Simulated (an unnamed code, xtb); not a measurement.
System: AlH, net charge 0, singlet state. SMILES: [AlH]
Structure (B3LYP-D3(BJ)/def2-TZVP (unnamed code) minimum search):
```xyz
2

Al     0.0000     0.0000    -0.1187
H      0.0000     0.0000     1.5432
```
Charge 0, spin multiplicity 1.

Harmonic wavenumbers from GFN2-xTB (xtb, at its own minimum), cm⁻¹: 1535.

Task: Give the harmonic wavenumbers at B3LYP-D3(BJ)/def2-TZVP (unnamed code, finite differences of forces, unscaled).

Result: 1641 cm⁻¹. Zero-point energy 2.3 kcal/mol.

Task: From these and the geometry, give the ideal-gas thermochemistry at 298.15 K and 1 atm (rigid rotor, harmonic oscillator).

Result: Point group C∞v, rotational symmetry number 1. Rotational constants 188.3, 188.3 GHz. S(trans) 35.92, S(rot) 8.93, S(vib) 0.01, S(elec, spin only) 0.00, S 44.9 cal/(mol K). H(298) - H(0) 2.08 kcal/mol; G - E(el) -9.0 kcal/mol.
